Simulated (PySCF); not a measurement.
**C4H3O− (SMILES C#C/C=C/[O-]) at 6 levels**

We compute a comparison of 6 runs (HF/STO-3G, HF/3-21G, HF/def2-SVP, B3LYP/6-31G*, PBE0/def2-SVP, B2PLYP/def2-TZVP) of C4H3O−. 

The calculation is run with PySCF 2.14.0.

**1. The system as given**

C4H3O−: 8 atoms, total charge -1, spin state singlet. As SMILES, `C#C/C=C/[O-]`. The shape is that of a GFN2-xTB optimisation.

Bond lengths: C1–C2 1.210 Å, C2–C3 1.389 Å, C3–C4 1.375 Å, C4–O5 1.255 Å, C1–H6 1.051 Å, C3–H7 1.086 Å, C4–H8 1.128 Å. Angles: C1–C2–C3 178.6°, C2–C3–C4 123.1°, C3–C4–O5 128.4°, C2–C1–H6 178.1°, C2–C3–H7 117.2°, C4–C3–H7 119.6°, C3–C4–H8 114.0°, O5–C4–H8 117.7°.

**2. Energy and gradient at HF/STO-3G (run 1)**

The input, run.py:

```python
from pyscf import gto

mol = gto.Mole()
mol.atom = [
    ('C', (-0.848410, 1.620230, 1.071200)),
    ('C', (-0.155270, 0.790160, 0.527920)),
    ('C', (0.666390, -0.139100, -0.097490)),
    ('C', (0.182480, -1.213520, -0.806490)),
    ('O', (0.829320, -2.106800, -1.404920)),
    ('H', (-1.470800, 2.315420, 1.555640)),
    ('H', (1.739410, 0.006810, -0.009400)),
    ('H', (-0.943130, -1.273200, -0.836450)),
]
mol.max_memory = 1860
mol.verbose = 4
mol.charge = -1
mol.basis = 'sto-3g'
mol.build()

myscf = mol.RHF()
myscf.conv_tol = 1e-10
myscf.kernel()
if not myscf.converged:
    myscf = myscf.newton().run(myscf.mo_coeff, myscf.mo_occ)

energy = myscf.e_tot
print('E(%s) = %.9f' % ('HF', energy))
grad = myscf.nuc_grad_method().kernel()
myscf.analyze()
```

Command:

```sh
OMP_NUM_THREADS=1 python run.py
```

Log:

```text
PySCF version 2.14.0

[... 83 lines left out ...]
Nuclear Repulsion Energy =             131.281606239357984
[... 3 lines left out ...]
DFT Exchange-Correlation Energy =      -30.618550203706093
[... 5 lines left out ...]
MO #4   energy= -10.698597443378   occ= 2
[... 3 lines left out ...]
MO #8   energy= -0.654587574786058 occ= 2
[... 3 lines left out ...]
MO #12  energy= -0.278199809792428 occ= 2
[... 3 lines left out ...]
MO #16  energy= -0.0991720947969508 occ= 2
[... 3 lines left out ...]
MO #20  energy= 0.621588751154821  occ= 0
[... 3 lines left out ...]
MO #24  energy= 1.01754773950267   occ= 0
[... 3 lines left out ...]
MO #28  energy= 1.75835952212541   occ= 0
[... 4 lines left out ...]
pop of  0 C 2px           1.00881
pop of  0 C 2py           1.08415
pop of  0 C 2pz           1.18667
pop of  1 C 1s            1.99989
pop of  1 C 2s            1.04774
pop of  1 C 2px           1.02207
pop of  1 C 2py           0.99594
pop of  1 C 2pz           0.95112
pop of  2 C 1s            1.99980
pop of  2 C 2s            0.97384
pop of  2 C 2px           0.93644
pop of  2 C 2py           1.10417
pop of  2 C 2pz           1.30661
pop of  3 C 1s            1.99987
pop of  3 C 2s            1.04381
pop of  3 C 2px           0.95809
pop of  3 C 2py           0.96639
pop of  3 C 2pz           0.94020
pop of  4 O 1s            1.99992
pop of  4 O 2s            1.77350
pop of  4 O 2px           1.74958
pop of  4 O 2py           1.44038
pop of  4 O 2pz           1.43271
pop of  5 H 1s            0.97990
pop of  6 H 1s            1.02417
pop of  7 H 1s            1.06016
 ** Mulliken atomic charges  **
charge of    0C =     -0.29372
charge of    1C =     -0.01675
charge of    2C =     -0.32086
charge of    3C =      0.09164
charge of    4O =     -0.39609
charge of    5H =      0.02010
charge of    6H =     -0.02417
charge of    7H =     -0.06016

WARN: System has nonzero charge -1; the dipole moment is origin-dependent.
Location of origin: [0. 0. 0.]

Dipole moment(X, Y, Z, Debye): -1.86606,  2.59184,  1.77463
```

It took 1.5 s on 1 thread of Intel Xeon at 2.70GHz, shared host; peak memory 0.12 GiB.

**3. Energy and gradient at HF/3-21G (run 2)**

The input, run.py:

```python
# C#C/C=C/[O-]
import pyscf.grad
from pyscf import gto, scf

mol = gto.M(
    atom='''
C   -0.848410   1.620230   1.071200
C   -0.155270   0.790160   0.527920
C    0.666390  -0.139100  -0.097490
C    0.182480  -1.213520  -0.806490
O    0.829320  -2.106800  -1.404920
H   -1.470800   2.315420   1.555640
H    1.739410   0.006810  -0.009400
H   -0.943130  -1.273200  -0.836450
''',
    spin=0,
    basis='3-21g',
    max_memory=1860,
    charge=-1,
    verbose=3,
)

mf = scf.RHF(mol)
mf.conv_tol = 1e-10
mf.kernel()
if not mf.converged:
    mf = mf.newton().run(mf.mo_coeff, mf.mo_occ)

energy = mf.e_tot
print('Final energy', energy)
grad = mf.Gradients().kernel()
dip = mf.dip_moment()
pop, q = mf.mulliken_pop()
```

Command:

```sh
OMP_NUM_THREADS=1 python run.py
```

Log:

```text
converged SCF energy = -226.710947763288
Final energy -226.71094776328835
--------------- RHF gradients ---------------
         x                y                z
0 C    -0.0037148964     0.0066477995     0.0027285506
1 C     0.0150150377    -0.0162567703    -0.0088991840
2 C    -0.0175085988    -0.0048903211    -0.0037794013
3 C     0.0112783734     0.0159384909     0.0103807624
4 O     0.0029759572    -0.0023380985    -0.0015100615
5 H    -0.0018962254     0.0011894285     0.0012396437
6 H     0.0079309315     0.0032789711     0.0020922248
7 H    -0.0140805792    -0.0035695002    -0.0022525349
----------------------------------------------

WARN: System has nonzero charge -1; the dipole moment is origin-dependent.
Location of origin: [0. 0. 0.]

Dipole moment(X, Y, Z, Debye): -2.16170,  3.36168,  2.30351
 ** Mulliken pop  **
pop of  0 C 1s            1.98651
pop of  0 C 2s            0.39959
pop of  0 C 3s            0.69938
pop of  0 C 2px           0.49872
pop of  0 C 2py           0.55506
pop of  0 C 2pz           0.54427
pop of  0 C 3px           0.55949
pop of  0 C 3py           0.62076
pop of  0 C 3pz           0.69584
pop of  1 C 1s            1.98731
pop of  1 C 2s            0.43570
pop of  1 C 3s            0.62949
pop of  1 C 2px           0.53054
pop of  1 C 2py           0.54994
pop of  1 C 2pz           0.46638
pop of  1 C 3px           0.49491
pop of  1 C 3py           0.46709
pop of  1 C 3pz           0.47711
pop of  2 C 1s            1.98750
pop of  2 C 2s            0.36841
pop of  2 C 3s            0.93064
pop of  2 C 2px           0.53239
pop of  2 C 2py           0.57373
pop of  2 C 2pz           0.57166
pop of  2 C 3px           0.44124
pop of  2 C 3py           0.40175
pop of  2 C 3pz           0.67313
pop of  3 C 1s            1.98728
pop of  3 C 2s            0.42292
pop of  3 C 3s            0.73323
pop of  3 C 2px           0.55432
pop of  3 C 2py           0.54274
pop of  3 C 2pz           0.42534
pop of  3 C 3px           0.37649
pop of  3 C 3py           0.23793
pop of  3 C 3pz           0.37292
pop of  4 O 1s            1.98670
pop of  4 O 2s            0.41632
pop of  4 O 3s            1.54715
pop of  4 O 2px           0.77097
pop of  4 O 2py           0.66037
pop of  4 O 2pz           0.64698
pop of  4 O 3px           0.95562
pop of  4 O 3py           0.87580
pop of  4 O 3pz           0.89232
pop of  5 H 1s            0.46132
pop of  5 H 2s            0.29232
pop of  6 H 1s            0.46445
pop of  6 H 2s            0.37653
pop of  7 H 1s            0.48012
pop of  7 H 2s            0.44130
 ** Mulliken atomic charges  **
charge of    0C =     -0.55962
charge of    1C =     -0.03847
charge of    2C =     -0.48045
charge of    3C =      0.34682
charge of    4O =     -0.75223
charge of    5H =      0.24635
charge of    6H =      0.15902
charge of    7H =      0.07858
```

Wall time 1.6 s (1 thread of Intel Xeon at 2.70GHz, shared host); peak memory 0.12 GiB.

Runs 3 to 4 aren't shown in full; the table further down has their settings and results.

**4. Energy and forces at PBE0/def2-SVP (run 5)**

The input, calc.py:

```python
from pyscf import gto, dft

mol = gto.M(
    atom='''
C     -1.603263     3.061791     2.024275
C     -0.293418     1.493186     0.997624
C      1.259295    -0.262861    -0.184229
C      0.344837    -2.293220    -1.524045
O      1.567188    -3.981275    -2.654914
H     -2.779409     4.375510     2.939734
H      3.287009     0.012869    -0.017763
H     -1.782257    -2.405999    -1.580661
''',
    verbose=3,
    max_memory=1860,
    basis='def2-svp',
    unit='bohr',
    charge=-1,
)

mf = dft.RKS(mol, xc='pbe0')
mf.grids.level = 5
mf.conv_tol = 1e-10
mf.kernel()
if not mf.converged:
    mf = mf.newton().run(mf.mo_coeff, mf.mo_occ)

etot = mf.e_tot
print('E(%s) = %.9f' % ('PBE0', etot))
grad = mf.nuc_grad_method().kernel()
dip = mf.dip_moment()
pop, q = mf.mulliken_pop()
```

Command:

```sh
OMP_NUM_THREADS=1 python calc.py
```

Log:

```text
converged SCF energy = -228.95552918988
E(PBE0) = -228.955529190
--------------- RKS gradients ---------------
         x                y                z
0 C     0.0147519303    -0.0168275491    -0.0111344025
1 C    -0.0151598509     0.0169772577     0.0119853771
2 C    -0.0064762080    -0.0141033380    -0.0097437542
3 C    -0.0044837959     0.0344257159     0.0228126890
4 O     0.0069180209    -0.0090187328    -0.0059970372
5 H     0.0095916877    -0.0112346600    -0.0078011047
6 H    -0.0078237245     0.0017353163     0.0011958515
7 H     0.0026820048    -0.0019540996    -0.0013176979
----------------------------------------------

WARN: System has nonzero charge -1; the dipole moment is origin-dependent.
Location of origin: [0. 0. 0.]

Dipole moment(X, Y, Z, Debye): -1.61721,  3.04718,  2.07592
 ** Mulliken pop  **
pop of  0 C 1s            1.98568
pop of  0 C 2s            0.86793
pop of  0 C 3s            0.67964
pop of  0 C 2px           0.65705
pop of  0 C 2py           0.70779
pop of  0 C 2pz           0.70559
pop of  0 C 3px           0.26928
pop of  0 C 3py           0.27036
pop of  0 C 3pz           0.41570
pop of  0 C 3dxy          0.00444
pop of  0 C 3dyz          0.00406
pop of  0 C 3dz^2         0.00320
pop of  0 C 3dxz          0.00307
pop of  0 C 3dx2-y2       0.00514
pop of  1 C 1s            1.98693
pop of  1 C 2s            0.91818
pop of  1 C 3s            0.22639
pop of  1 C 2px           0.67340
pop of  1 C 2py           0.70027
pop of  1 C 2pz           0.63648
pop of  1 C 3px           0.13237
pop of  1 C 3py           0.09331
pop of  1 C 3pz           0.23515
pop of  1 C 3dxy          0.00731
pop of  1 C 3dyz          0.00737
pop of  1 C 3dz^2         0.01062
pop of  1 C 3dxz          0.00708
pop of  1 C 3dx2-y2       0.01126
pop of  2 C 1s            1.98548
pop of  2 C 2s            0.87625
pop of  2 C 3s            0.29509
pop of  2 C 2px           0.69575
pop of  2 C 2py           0.73162
pop of  2 C 2pz           0.73434
pop of  2 C 3px           0.16792
pop of  2 C 3py           0.29333
pop of  2 C 3pz           0.46114
pop of  2 C 3dxy          0.00807
pop of  2 C 3dyz          0.00575
pop of  2 C 3dz^2         0.00450
pop of  2 C 3dxz          0.00473
pop of  2 C 3dx2-y2       0.00892
pop of  3 C 1s            1.98625
pop of  3 C 2s            0.92283
pop of  3 C 3s            0.18634
pop of  3 C 2px           0.70732
pop of  3 C 2py           0.68750
pop of  3 C 2pz           0.59514
pop of  3 C 3px           0.18687
pop of  3 C 3py           0.20393
pop of  3 C 3pz           0.29145
pop of  3 C 3dxy          0.01602
pop of  3 C 3dyz          0.01666
pop of  3 C 3dz^2         0.01827
pop of  3 C 3dxz          0.00902
pop of  3 C 3dx2-y2       0.03030
pop of  4 O 1s            1.98902
pop of  4 O 2s            1.07686
pop of  4 O 3s            0.70439
pop of  4 O 2px           1.02834
pop of  4 O 2py           0.90922
pop of  4 O 2pz           0.88817
pop of  4 O 3px           0.65270
pop of  4 O 3py           0.57755
pop of  4 O 3pz           0.60912
pop of  4 O 3dxy          0.00376
pop of  4 O 3dyz          0.00346
pop of  4 O 3dz^2         0.00248
pop of  4 O 3dxz          0.00235
pop of  4 O 3dx2-y2       0.00295
pop of  5 H 1s            0.75503
pop of  5 H 2s            0.26986
pop of  5 H 2px           0.00924
pop of  5 H 2py           0.01068
pop of  5 H 2pz           0.00989
pop of  6 H 1s            0.74791
pop of  6 H 2s            0.26529
pop of  6 H 2px           0.01378
pop of  6 H 2py           0.00481
pop of  6 H 2pz           0.00630
pop of  7 H 1s            0.76558
pop of  7 H 2s            0.31601
pop of  7 H 2px           0.01356
pop of  7 H 2py           0.00282
pop of  7 H 2pz           0.00304
 ** Mulliken atomic charges  **
charge of    0C =     -0.57894
charge of    1C =      0.35388
charge of    2C =     -0.27289
charge of    3C =      0.14209
charge of    4O =     -0.45035
charge of    5H =     -0.05469
charge of    6H =     -0.03809
charge of    7H =     -0.10101
```

Wall time 27 s (1 thread of Intel Xeon at 2.70GHz, shared host); peak memory 0.86 GiB.

**5. A single-point energy at B2PLYP/def2-TZVP (run 6)**

The input, calc.py:

```python
# C#C/C=C/[O-]
from pyscf import gto, dft, mp

mol = gto.M(
    atom='''
C     -0.848410     1.620230     1.071200
C     -0.155270     0.790160     0.527920
C      0.666390    -0.139100    -0.097490
C      0.182480    -1.213520    -0.806490
O      0.829320    -2.106800    -1.404920
H     -1.470800     2.315420     1.555640
H      1.739410     0.006810    -0.009400
H     -0.943130    -1.273200    -0.836450
''',
    basis='def2-tzvp',
    spin=0,
    verbose=4,
    max_memory=1860,
    charge=-1,
)

ks = dft.RKS(mol)
ks.xc = '0.53*HF + 0.47*B88, 0.73*LYP'
ks.conv_tol = 1e-10
ks.grids.level = 5
ks.kernel()
if not ks.converged:
    ks = ks.newton().run(ks.mo_coeff, ks.mo_occ)

pt = mp.MP2(ks, frozen=5).run()
etot = ks.e_tot + 0.27 * pt.e_corr
print('PT2 part  %.8f' % (0.27 * pt.e_corr))
print('E = %.10f Eh' % etot)
ks.analyze()
```

Command:

```sh
OMP_NUM_THREADS=1 python calc.py
```

Log:

```text
PySCF version 2.14.0

[... 98 lines left out ...]
One-electron Energy =                 -577.567541419037298
[... 17 lines left out ...]
MO #13  energy= -0.267817623802241 occ= 2
[... 15 lines left out ...]
MO #29  energy= 0.436064291930589  occ= 0
[... 15 lines left out ...]
MO #45  energy= 0.794377802950084  occ= 0
[... 15 lines left out ...]
MO #61  energy= 1.26288779409337   occ= 0
[... 15 lines left out ...]
MO #77  energy= 1.86258589931231   occ= 0
[... 15 lines left out ...]
MO #93  energy= 2.56418899912364   occ= 0
[... 15 lines left out ...]
MO #109 energy= 3.11828566209301   occ= 0
[... 15 lines left out ...]
MO #125 energy= 3.49670054912303   occ= 0
[... 15 lines left out ...]
MO #141 energy= 4.29752660403645   occ= 0
[... 15 lines left out ...]
MO #157 energy= 5.63284051165042   occ= 0
[... 15 lines left out ...]
MO #173 energy= 44.6425216575476   occ= 0
[... 149 lines left out ...]
pop of  4 O 4dx2-y2       0.00008
pop of  4 O 4f-3          0.00008
pop of  4 O 4f-2          0.00032
pop of  4 O 4f-1          0.00007
pop of  4 O 4f+0          0.00012
pop of  4 O 4f+1          0.00005
pop of  4 O 4f+2          0.00008
pop of  4 O 4f+3          0.00023
pop of  5 H 1s            0.85539
pop of  5 H 2s            0.00542
pop of  5 H 3s            0.00322
pop of  5 H 2px           0.00050
pop of  5 H 2py           0.00067
pop of  5 H 2pz           0.00057
pop of  6 H 1s            0.90176
pop of  6 H 2s            0.00556
pop of  6 H 3s            0.00212
pop of  6 H 2px           0.00081
pop of  6 H 2py           0.00025
pop of  6 H 2pz           0.00037
pop of  7 H 1s            0.97482
pop of  7 H 2s            0.00560
pop of  7 H 3s            0.00243
pop of  7 H 2px           0.00126
pop of  7 H 2py           0.00034
pop of  7 H 2pz           0.00020
 ** Mulliken atomic charges  **
charge of    0C =     -0.43949
charge of    1C =      0.01344
charge of    2C =     -0.38831
charge of    3C =      0.24851
charge of    4O =     -0.67287
charge of    5H =      0.13423
charge of    6H =      0.08915
charge of    7H =      0.01535

WARN: System has nonzero charge -1; the dipole moment is origin-dependent.
Location of origin: [0. 0. 0.]

Dipole moment(X, Y, Z, Debye): -1.90572,  3.41378,  2.32185
```

Wall time 60 s (1 thread of Intel Xeon at 2.70GHz, shared host); peak memory 1.4 GiB.

**6. All runs side by side**

```csv
run,level,Cartesian functions,integration grid,energy (Eh),HOMO energy (eV),LUMO energy (eV),HOMO–LUMO gap (eV),wall time
1,HF/STO-3G,no,–,-224.915665,2.12,15.29,13.17,1.5 s
2,HF/3-21G,no,–,-226.710948,-1.71,10.51,12.21,1.6 s
3,HF/def2-SVP,no,–,-227.823505,-2.19,9.54,11.72,7.8 s
4,B3LYP/6-31G* (Cartesian functions),yes,5,-229.384262,0.72,6.30,5.58,26 s
5,PBE0/def2-SVP,no,5,-228.955529,0.15,6.09,5.94,27 s
6,B2PLYP/def2-TZVP,no,5,-229.309912,-1.02,6.54,7.56,60 s
```

**7. Outcome**

```
                                                    quantity          value
                                         run 6: total energy  -229.30991 Eh
                    run 6: HOMO energy (SCF part's orbitals)       -1.02 eV
                    run 6: LUMO energy (SCF part's orbitals)        6.54 eV
run 6: HOMO–LUMO gap (to an unbound level, set by the basis)        7.56 eV
```

**Reading.** The HOMO–LUMO gap runs from 5.58 eV (B3LYP/6-31G*) to 13.17 eV (HF/STO-3G). The two ends differ in method and basis. The empty levels of an anion lie above zero and hang on the basis. Totals of different functionals can't be ranked against each other. In runs 1, 4, 5 the HOMO lies above zero, so the outermost electron may be held by the basis alone. In run 1 the basis is minimal, so the values are rough. All runs together took 2.1 min, the longest 60 s.
